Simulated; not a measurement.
The input, for the program:

```yaml
crystal:
  periodic: [false, false, false]
  atoms:
    - {symbol: Al, position_ang: [-0.015433, -0.009008, 1.638840]}
    - {symbol: C, position_ang: [-0.016266, -0.025151, -0.218913]}
    - {symbol: O, position_ang: [0.031698, 0.034159, -1.419927]}
basis:
  gaussian: {orbitals: 6-31G}
magnetization: {spin_polarized: false, initial_magnetization: 3}
correlation: {method: ccsd_t, frozen_orbitals: {Al: 20}}
accuracy: high
output: {forces: true}
```

```sh
$ dft run in.yaml --threads 1 --pin off --events-out ev --progress --plain --max-ram 2393MiB
```

**Question.** What does the program do with this input?

**Answer.** Refused. The input was made wrong on purpose (wrong frozen-orbital counts), so the run isn't a sound calculation of what was asked.
```
Error: "frozen_orbitals" has no count for C
```

The CCSD(T)/6-31G run behind this (3 atoms in its input) lasted 0.03 s of wall time on one thread of Arm Neoverse V2. The host was shared, so the time is rough. The program was a development build.
